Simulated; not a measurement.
# CH₇AlS: a reaction over two bond lengths

A grid of calculations on the system AlH₃S + CH₄, to see where the energy is lowest and how it rises around there.

Computed with an electronic-structure code. Level: RKS SPW92 (LDA)/def2-SVP.

## Step 1: Reference run: CH7AlS, relaxed

Contents of input.yaml:

```yaml
crystal:
  periodic: [false, false, false]
  atoms:
    - { symbol: Al, position_ang: [-1.088525, 0.02395, -0.636417] }
    - { symbol: S, position_ang: [1.04683, 1.273591, -1.54676] }
    - { symbol: H, position_ang: [-1.437376, -1.240018, -1.531687] }
    - { symbol: H, position_ang: [-2.046774, 1.005583, 0.167582] }
    - { symbol: H, position_ang: [0.760921, 0.161314, -0.159766] }
    - { symbol: C, position_ang: [0.462551, -0.722052, 0.877666] }
    - { symbol: H, position_ang: [0.790618, 2.349304, -0.748895] }
    - { symbol: H, position_ang: [0.854483, -0.119454, 1.718586] }
    - { symbol: H, position_ang: [1.149426, -1.551764, 0.625842] }
    - { symbol: H, position_ang: [-0.492153, -1.180553, 1.23385] }
basis:
  gaussian: { orbitals: def2-SVP }
hamiltonian:
  xc: lda
output:
  forces: true
relax:
  f_tol: 0.02
  max_steps: 120
  constraints:
    - { distance: [0, 5] }
    - { distance: [1, 4] }
    - { distance: [0, 1] }
    - { distance: [4, 5] }
  escape_saddle: false
```

The run is started by

```bash
> dft run input.yaml --threads 1 --pin off --max-ram 2560MiB --backend cpu --events-out ev --progress --plain --runs-dir out
```

The log of the run, cut to the lines that bear on the results:

```text
Warning: RAYON_NUM_THREADS=1 ignored (pool sized by the plan → 1); use --threads N
[...]
Functional definition: SPW92
[...]
962 factors; their error is unknown
[...]
mean field -18498.63575633 eV, -679.8123252194 hartree, gradient 3.7e-5 eV, S^2 0.000000; 0 other end points of the search recorded, 0 dependent functions left out
[...]
reference -18498.63579229 eV, -679.8123265409 hartree; 21, 21 occupied and 64, 64 virtual orbitals, 962 factors
relax step   1: F+E_penalty+E_count = -18498.63575633 eV  Δ(F+E_penalty+E_count) = +0.000e0 eV  max|allowed force component| = 6.181e-2 eV/Å  Δτ_max = 0.0000 Å  (26 SCF iters, accepted)
[...]
relax step   2: F+E_penalty+E_count = -18498.63649045 eV  Δ(F+E_penalty+E_count) = -7.341e-4 eV  max|allowed force component| = 2.332e-2 eV/Å  Δτ_max = 0.0275 Å  (28 SCF iters, accepted)
[...]
relax step   3: F+E_penalty+E_count = -18498.63675309 eV  Δ(F+E_penalty+E_count) = -2.626e-4 eV  max|allowed force component| = 5.880e-3 eV/Å  Δτ_max = 0.0114 Å  (29 SCF iters, accepted)
  distance Al 0 - C 5 held at 2.292336 Å   reaction = +6.3587e-1 eV/Å
  distance S 1 - H 4 held at 1.800738 Å   reaction = -5.0922e-1 eV/Å
  distance Al 0 - S 1 held at 2.636298 Å   reaction = +1.5788e0 eV/Å
  distance H 4 - C 5 held at 1.394857 Å   reaction = +7.4842e-1 eV/Å
962 factors; their error is unknown
mean field -18498.63675309 eV, -679.8123618499 hartree, gradient 1.3e-5 eV, S^2 0.000000; 1 other end points of the search recorded, 0 dependent functions left out
[...]
reference -18498.63678897 eV, -679.8123631683 hartree; 21, 21 occupied and 64, 64 virtual orbitals, 962 factors
Total energy: -18498.63678897 eV, -679.8123631683 hartree
Atom 0 at    -1.090142     0.023744    -0.639069 Å, force     1.708863     0.547036    -0.122190 eV/Å
Atom 1 at     1.045932     1.271598    -1.550175 Å, force    -1.200416    -0.434712     0.146978 eV/Å
Atom 2 at    -1.432045    -1.243997    -1.533559 Å, force     0.000485    -0.000060     0.000061 eV/Å
Atom 3 at    -2.036975     1.011622     0.172930 Å, force    -0.001710    -0.000321    -0.002392 eV/Å
Atom 4 at     0.768007     0.160923    -0.160278 Å, force    -0.245283    -0.784809     0.946108 eV/Å
Atom 5 at     0.460347    -0.719424     0.877007 Å, force    -0.261583     0.676900    -0.981837 eV/Å
Atom 6 at     0.780456     2.338613    -0.740029 Å, force    -0.000541     0.001296     0.003966 eV/Å
Atom 7 at     0.852898    -0.114711     1.718882 Å, force    -0.001220     0.002352     0.003448 eV/Å
Atom 8 at     1.147482    -1.550114     0.620857 Å, force     0.002925    -0.005338     0.003896 eV/Å
Atom 9 at    -0.495960    -1.178352     1.233435 Å, force    -0.001518    -0.002344     0.001962 eV/Å
Dipole moment:    -0.069264    -0.132899     0.441747 e Å
```

Run time: 5.7 s. Hardware: 1 thread of Arm Neoverse V2, shared host; peak memory 0.12 GiB.

Relaxation path:

```csv
step,energy from step 1 (eV),largest force component (eV/Å)
1,0.0000,0.0618
2,-0.0007,0.0233
3,-0.0010,0.0059
```

Distances of close pairs at the start and the end, largest changes first:

```csv
bond,before (Å),after (Å),change (Å)
Al1–H5,1.915,1.924,+0.009
S2–H7,1.364,1.366,+0.002
C6–H8,1.106,1.108,+0.002
C6–H9,1.106,1.108,+0.002
C6–H10,1.117,1.119,+0.002
Al1–H4,1.590,1.591,+0.001
Al1–H3,1.588,1.589,+0.001
Al1–S2,2.636,2.636,+0.000
```

## Step 2: Plan of the scan

First coordinate, distance S2–H5 (bond that forms): 13 values from 1.224 to 3.024 Å. Second coordinate, distance Al1–S2 (bond that breaks): 13 values from 2.034 to 3.234 Å.

Relaxed at each point: all other coordinates. Energies count from a guessed transition structure relaxed with its forming and breaking bonds held. Points are written as (first, second).

Of the runs on the grid, 3 are shown in the steps below; the others differ only in the two coordinates.

## Step 3: Point (2.142 Å, 2.989 Å)

Contents of input.yaml:

```yaml
crystal:
  periodic: [false, false, false]
  atoms:
    - { symbol: Al, position_ang: [-1.173432, -0.0362, -0.607139] }
    - { symbol: S, position_ang: [1.211885, 1.43491, -1.646477] }
    - { symbol: H, position_ang: [-1.433226, -1.350192, -1.457361] }
    - { symbol: H, position_ang: [-2.082522, 0.931272, 0.265201] }
    - { symbol: H, position_ang: [0.74926, 0.088246, -0.046277] }
    - { symbol: C, position_ang: [0.484913, -0.69801, 0.841451] }
    - { symbol: H, position_ang: [0.837337, 2.460416, -0.824583] }
    - { symbol: H, position_ang: [0.85356, -0.177479, 1.748269] }
    - { symbol: H, position_ang: [1.094495, -1.59568, 0.619315] }
    - { symbol: H, position_ang: [-0.542266, -1.057383, 1.107602] }
basis:
  gaussian: { orbitals: def2-SVP }
hamiltonian:
  xc: lda
output:
  forces: true
relax:
  f_tol: 0.02
  max_steps: 50
  escape_saddle: false
  constraints: [{ distance: [1, 4] }, { distance: [0, 1] }]
scf:
  lower_state_search: "off"
```

The run is started by

```bash
> dft run input.yaml --threads 1 --pin off --max-ram 2560MiB --backend cpu --events-out ev --progress --plain --runs-dir out
```

The log of the run, cut to the lines that bear on the results:

```text
Warning: RAYON_NUM_THREADS=1 ignored (pool sized by the plan → 1); use --threads N
[...]
[... 1 set-up line as earlier in the session ...]
[...]
962 factors; their error is unknown
[...]
mean field -18498.20098566 eV, -679.7963476921 hartree, gradient 3.5e-7 eV, S^2 0.000000; 0 other end points of the search recorded, 0 dependent functions left out
[...]
reference -18498.20102291 eV, -679.7963490608 hartree; 21, 21 occupied and 64, 64 virtual orbitals, 962 factors
relax step   1: F+E_penalty+E_count = -18498.20098566 eV  Δ(F+E_penalty+E_count) = +0.000e0 eV  max|allowed force component| = 2.973e-1 eV/Å  Δτ_max = 0.0000 Å  (18 SCF iters, accepted)
[...]
relax step   4: F+E_penalty+E_count = -18498.21061659 eV  Δ(F+E_penalty+E_count) = -5.370e-4 eV  max|allowed force component| = 3.743e-2 eV/Å  Δτ_max = 0.0098 Å  (22 SCF iters, accepted)
[...]
Atom 1 at     1.223846     1.464997    -1.604719 Å, force    -1.614563    -0.884194     0.459938 eV/Å
Atom 2 at    -1.381341    -1.404391    -1.436864 Å, force    -0.000392     0.000184    -0.000651 eV/Å
Atom 3 at    -2.136616     0.869643     0.202073 Å, force    -0.000932    -0.000700    -0.000303 eV/Å
Atom 4 at     0.726083     0.102236    -0.028876 Å, force    -0.074450    -0.200275     0.237492 eV/Å
Atom 5 at     0.469454    -0.692759     0.827769 Å, force    -0.003138    -0.002919     0.003195 eV/Å
Atom 6 at     0.852690     2.498080    -0.790631 Å, force    -0.001452    -0.000834     0.000541 eV/Å
Atom 7 at     0.995319    -0.215976     1.680453 Å, force    -0.000717    -0.002100    -0.003223 eV/Å
Atom 8 at     0.954448    -1.646509     0.544435 Å, force    -0.000849     0.001264     0.001343 eV/Å
Atom 9 at    -0.552629    -0.913177     1.230990 Å, force     0.004716     0.001528    -0.002450 eV/Å
Dipole moment:    -0.292421    -0.431019     0.709024 e Å
Checks for a lower state left out: stability, starts, cluster_reference, orbital_swaps, neighbouring_geometries, increment
```

Wall time 16 s (1 thread of Arm Neoverse V2, shared host); peak memory 0.11 GiB.

Relaxation path:

```csv
step,energy from step 1 (eV),largest force component (eV/Å)
1,0.0000,0.2973
2,-0.0052,0.1603
3,-0.0091,0.0797
4,-0.0096,0.0374
5,-0.0099,0.0222
6,-0.0101,0.0410
7,-0.0103,0.0451
8,-0.0105,0.0534
9,-0.0107,0.0508
10,-0.0107,0.0463
11,-0.0110,0.0388
12,-0.0110,0.0245
13,-0.0110,0.0047
```

Close pairs (by a distance rule), those that changed most:

```csv
bond,before (Å),after (Å),change (Å)
Al1–C6,2.299,2.266,-0.033
H5–C6,1.215,1.197,-0.018
Al1–H3,1.586,1.586,-0.001
C6–H8,1.109,1.109,+0.001
C6–H9,1.108,1.107,-0.001
C6–H10,1.120,1.121,+0.000
Al1–H4,1.589,1.588,-0.000
S2–H7,1.367,1.367,+0.000
```

That is 0.42 eV from the zero.

(Part 1 of 2 ends here.)
